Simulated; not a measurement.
Zinc-blende HgS (metastable phase) was calculated with r²SCANh (PAW).

Settings: plane-wave cutoff 520 eV, 8×8×8 k mesh, Fermi–Dirac smearing 0.01 eV, scalar-relativistic PAW data made under PBE.

The cell has the measured lattice: a = b = c = 5.841 Å, α = β = γ = 90.00°.

Task: What does this level give for the band gap?

Result: 
band gap: 0.34 eV (on the SCF k mesh)

Note: cell and atoms aren't relaxed at this level (pressure 2.4 GPa).

Spin–orbit coupling is not included.

The result took very roughly 4 core-minutes.

The program is a quantum-chemistry and plane-wave code.
